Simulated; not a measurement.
Input for the program: R-BLYP/def2-TZVPPD on CH5N (SMILES CN) with ghost functions. Files ending in .json are basis or fitting sets from the Basis Set Exchange.

Input:
```yaml
crystal:
  periodic: [false, false, false]
  atoms:
    - {symbol: C, position_ang: [-0.44688196, 0.59884804, 4.17042392]}
    - {symbol: N, position_ang: [0.66678419, -0.28666847, 3.83839880]}
    - {symbol: H, position_ang: [-0.06182706, 1.48413714, 4.67874462]}
    - {symbol: H, position_ang: [-1.11416140, 0.08972096, 4.86748953]}
    - {symbol: H, position_ang: [-1.04680518, 0.93566292, 3.31417207]}
    - {symbol: H, position_ang: [1.31705996, 0.16329607, 3.20624787]}
    - {symbol: H, position_ang: [0.34102999, -1.13081625, 3.38427963]}
basis:
  gaussian:
    orbitals: def2-TZVPPD.json
    ghost_atoms:
      - {symbol: Ge, position_ang: [-0.11633913, -0.18633466, 0.27624176]}
      - {symbol: H, position_ang: [-0.49513572, -0.10737616, -1.21030358]}
      - {symbol: H, position_ang: [1.11741138, -1.08656079, 0.44048816]}
      - {symbol: H, position_ang: [-1.28880555, -0.77367958, 1.07495295]}
      - {symbol: H, position_ang: [0.20355214, 1.22091648, 0.80055634]}
hamiltonian:
  xc: {name: BLYP}
scf: {lower_state_search: off}
```

Program output:

```
Functional definition: BLYP
[...]
these checks for a lower state are left out or cut short: stability, starts, cluster_reference, orbital_swaps, neighbouring_geometries, increment
integrals: 0.20 GiB planned
1224 factors; their error is unknown
mean field: 1.47 GiB planned
mean field evaluation 1: about -2596.9618 eV, gradient 7.3e1 eV
mean field evaluation 2: about -2534.2137 eV, gradient 1.5e2 eV
mean field evaluation 4: about -2607.7173 eV, gradient 1.7e1 eV
mean field evaluation 8: about -2608.2738 eV, gradient 5.4e-1 eV
mean field evaluation 16: about -2608.2741 eV, gradient 3.3e-6 eV
mean field -2608.27413462 eV, -95.8523064954 hartree, gradient 9.1e-6 eV, S^2 0.000000; 0 other end points of the search recorded, 0 dependent functions left out
reference -2608.27445363 eV, -95.8523182188 hartree; 9, 9 occupied and 272, 272 virtual orbitals, 1224 factors
Total energy: -2608.27445363 eV, -95.8523182188 hartree
Checks for a lower state left out: stability, starts, cluster_reference, orbital_swaps, neighbouring_geometries, increment
```

The calculation finished and met its thresholds.

Cost: roughly 4 core-seconds.
